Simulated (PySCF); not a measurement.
# triplet CH3P: levels of theory compared

We compute a comparison of 6 runs (U-r2SCAN/STO-3G, UPBE/STO-3G, UMP2/STO-3G, NEVPT2(4,4)/STO-3G, ROCCSD(T)/STO-3G, UCCSD(T)/STO-3G) of triplet CH3P. Input form: a Python script.

Program for the calculation: PySCF 2.14.0.

7 further runs of the same task are left out: 7 set aside as unsound or not needed.

## Step 1: The molecule

The species is CH3P (5 atoms), meant as a triplet with charge 0. As SMILES of the parent species, `C=P`. Geometry: relaxed at GFN2-xTB. That shape belongs to the parent species and isn't relaxed for this state.

Bond lengths: C1–P2 1.663 Å, C1–H3 1.078 Å, C1–H4 1.077 Å, P2–H5 1.408 Å. Angles: C1–P2–H5 97.7°, P2–C1–H3 119.7°, P2–C1–H4 124.4°, H3–C1–H4 115.8°.

## Step 2: The energy at U-r2SCAN/STO-3G (run 1)

input.py

```python
from pyscf import gto, dft

molecule = gto.Mole()
molecule.atom = '''
C     -0.407217    -0.931295     0.172041
P      1.408299     1.467788     1.079846
H     -0.603673    -2.561486     1.377950
H     -1.437798    -0.995470    -1.581361
H      1.040389     3.020463    -1.048477
'''
molecule.unit = 'bohr'
molecule.spin = 2
molecule.verbose = 3
molecule.max_memory = 1860
molecule.basis = 'sto-3g'
molecule.build()

mf = dft.UKS(molecule, xc='r2scan')
mf.conv_tol = 1e-10
mf.grids.level = 5
mf.kernel()
if not mf.converged:
    mf = mf.newton().run(mf.mo_coeff, mf.mo_occ)

e_tot = mf.e_tot
print('E(%s) = %.9f' % ('R2SCAN', e_tot))
```

On the command line:

```console
$ OMP_NUM_THREADS=1 python input.py
```

Standard output:

```text
WARN: HOMO -0.0493962360404328 >= LUMO -0.244396398596465

WARN: HOMO 0.00111665979917286 >= LUMO -0.0458422442229595

WARN: HOMO -0.0185282749177988 >= LUMO -0.0621228781067954

WARN: HOMO -0.0176049210302065 >= LUMO -0.0589064353418557

WARN: HOMO -0.0175731672828965 >= LUMO -0.058578794682544

WARN: HOMO -0.0177130121406369 >= LUMO -0.0586507430651391

WARN: HOMO -0.0176914242834902 >= LUMO -0.0586358586538389

WARN: HOMO -0.0176925764596029 >= LUMO -0.058638149136903

WARN: HOMO -0.0176925403791064 >= LUMO -0.0586383877473836

WARN: HOMO -0.0176924997305801 >= LUMO -0.0586383155482731

converged SCF energy = -376.704840243058  <S^2> = 2.0073145  2S+1 = 3.0048723
E(R2SCAN) = -376.704840243
```

Run time: 7.5 s. Hardware: 1 thread of Intel Xeon Platinum 8259CL at 2.50GHz (Skylake/Cascade Lake), shared host; peak memory 0.21 GiB.

## Step 3: A single-point energy at UPBE/STO-3G (run 2)

job.py

```python
from pyscf import gto, dft

molecule = gto.M(
    atom='''
C   -0.215490  -0.492820   0.091040
P    0.745240   0.776720   0.571430
H   -0.319450  -1.355480   0.729180
H   -0.760850  -0.526780  -0.836820
H    0.550550   1.598360  -0.554830
''',
    basis='sto-3g',
    max_memory=1860,
    charge=0,
    spin=2,
    verbose=4,
)

ks = dft.UKS(molecule)
ks.xc = 'pbe'
ks.grids.level = 5
ks.conv_tol = 1e-10
ks.kernel()
if not ks.converged:
    ks = ks.newton().run(ks.mo_coeff, ks.mo_occ)

e_final = ks.e_tot
print('Final energy', e_final)
```

On the command line:

```console
$ OMP_NUM_THREADS=1 python job.py
```

Standard output:

```text
PySCF version 2.14.0

[... 63 lines left out ...]
[... the frontier-level lines of each cycle are left out ...]
[... 11 lines left out ...]
[... 11 lines left out ...]
[... 11 lines left out ...]
[... 1 line left out ...]
cycle= 8 E= -376.506213043249  delta_E= -8.17e-10  |g|= 1.26e-06  |ddm|= 6.9e-05


cycle= 9 E= -376.506213043252  delta_E= -3.01e-12  |g|= 3.22e-07  |ddm|= 3.89e-06


Extra cycle  E= -376.506213043252  delta_E=    0  |g|= 1.08e-07  |ddm|= 1.15e-06
converged SCF energy = -376.506213043252  <S^2> = 2.0040565  2S+1 = 3.0027031
Final energy -376.5062130432522
```

It took 5.4 s on 1 thread of Intel Xeon Platinum 8259CL at 2.50GHz (Skylake/Cascade Lake), shared host; peak memory 0.19 GiB.

Runs 3 to 5 aren't shown in full; the table further down has their settings and results.

## Step 4: A single-point energy at UCCSD(T)/STO-3G (run 6)

job.py

```python
from pyscf import gto, cc

system = gto.Mole()
system.atom = '''
C     -0.407217    -0.931295     0.172041
P      1.408299     1.467788     1.079846
H     -0.603673    -2.561486     1.377950
H     -1.437798    -0.995470    -1.581361
H      1.040389     3.020463    -1.048477
'''
system.basis = 'sto-3g'
system.unit = 'bohr'
system.spin = 2
system.verbose = 3
system.max_memory = 1860
system.charge = 0
system.build()

myscf = system.UHF()
myscf.conv_tol = 1e-10
myscf.kernel()
if not myscf.converged:
    myscf = myscf.newton().run(myscf.mo_coeff, myscf.mo_occ)

mycc = cc.CCSD(myscf, frozen=6)
mycc.kernel()
e_t = mycc.ccsd_t()
etot = mycc.e_tot + e_t
print('E(%s) = %.9f' % ('CCSD(T)', etot))
```

On the command line:

```console
$ OMP_NUM_THREADS=1 python job.py
```

Standard output:

```text
WARN: HOMO 0.0818382121308453 >= LUMO -0.206297100015201

converged SCF energy = -375.932777278739  <S^2> = 2.0166718  2S+1 = 3.0110941
E(UCCSD) = -376.0142956730832  E_corr = -0.08151839434375789
UCCSD(T) correction = -0.000326597429304618
E(CCSD(T)) = -376.014622271
```

It took 1.5 s on 1 thread of Intel Xeon Platinum 8259CL at 2.50GHz (Skylake/Cascade Lake), shared host; peak memory 0.12 GiB.

## Step 5: The series

| run | level | integration grid | frozen core orbitals | energy (Eh) | dipole moment (D) of the reference | HOMO energy (eV) | ⟨S²⟩ | wall time |
| --- | --- | --- | --- | --- | --- | --- | --- | --- |
| 1 | U-r2SCAN/STO-3G | 5 | – | -376.704840 | 0.62 | -0.48 | 2.007 | 7.5 s |
| 2 | UPBE/STO-3G | 5 | – | -376.506213 | 0.63 | -0.02 | 2.004 | 5.4 s |
| 3 | UMP2/STO-3G | – | 6 | -375.987670 | 0.54 | -5.34 | 2.017 | 0.97 s |
| 4 | NEVPT2(4,4)/STO-3G | – | – | -375.995828 | 0.54 | – | – | 1.2 s |
| 5 | ROCCSD(T)/STO-3G | – | 6 | -376.014615 | 0.54 | – | 2.000 | 1 s |
| 6 | UCCSD(T)/STO-3G | – | 6 | -376.014622 | 0.54 | -5.34 | 2.017 | 1.5 s |

## Step 6: Outcome

```
                                                         quantity          value
                                              run 6: total energy  -376.01462 Eh
                      run 6: dipole moment (Hartree–Fock density)         0.54 D
run 6: HOMO energy (Hartree–Fock orbitals) (highest over α and β)       -5.34 eV
 run 6: LUMO energy (Hartree–Fock orbitals) (lowest over α and β)        4.89 eV
               run 6: correlation energy (6 core orbitals frozen)      -81.8 mEh
                                            run 6: (T) correction      -0.33 mEh
                         run 6: ⟨S²⟩ of the reference determinant          2.017
                                             run 6: T1 diagnostic          0.005
```

What this shows: Totals of different functionals can't be ranked against each other. In runs 1, 2, 3, 4, 5, 6 the basis is minimal, so the values are rough. All runs together took 18 s, the longest 7.5 s.
